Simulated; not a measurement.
Reaction: BPH4 (SMILES BP) → BH2 (SMILES [BH2], doublet) + PH2 (SMILES [PH2], doublet) (the B-P bond breaks)
Each species at its own B3LYP-D3(BJ)/def2-TZVP minimum.

Total energies in hartree. UHF or UKS for unpaired electrons; spin-orbit terms are left out. Cores are frozen in correlated methods. No relativity.

```csv
species,HF/cc-pV(T+d)Z,CCSD(T)/cc-pV(T+d)Z,HF/cc-pV(Q+d)Z,CCSD(T)/cc-pV(Q+d)Z,CCSDT(Q)/cc-pV(T+d)Z
1: BPH4 (SMILES PB),-367.75075,-368.06560,-367.75591,-368.08662,-368.06744
"2: BH2 (SMILES [BH2], doublet)",-25.76030,-25.86304,-25.76199,-25.86898,-25.86351
"3: PH2 (SMILES [PH2], doublet)",-341.88871,-342.05854,-341.89218,-342.07094,-342.05965
```

Question: Work out the bond dissociation energy (enthalpy at 298 K, B3LYP-D3(BJ) rigid-rotor harmonic-oscillator terms) in kcal/mol: take Hartree-Fock from cc-pV(Q+d)Z, extrapolate the CCSD(T) correlation energy as X^-3 (X = 3, 4), and add CCSDT(Q) - CCSD(T) in cc-pV(T+d)Z. The further terms named in the bracket sum to -0.00697 hartree. 1 hartree = 627.51 kcal/mol.

Answer: 
Species 1: correlation (64·(-0.33071) - 27·(-0.31485))/37 = -0.34228; step -0.00184; E1 = -367.75591 + (-0.34228) + (-0.00184) = -368.10003
Species 2: correlation (64·(-0.10699) - 27·(-0.10274))/37 = -0.11009; step -0.00047; E2 = -25.76199 + (-0.11009) + (-0.00047) = -25.87255
Species 3: correlation (64·(-0.17876) - 27·(-0.16983))/37 = -0.18528; step -0.00111; E3 = -341.89218 + (-0.18528) + (-0.00111) = -342.07857
-1·E1 +1·E2 +1·E3 -0.00697 = 0.14194 hartree = 89.1 kcal/mol.
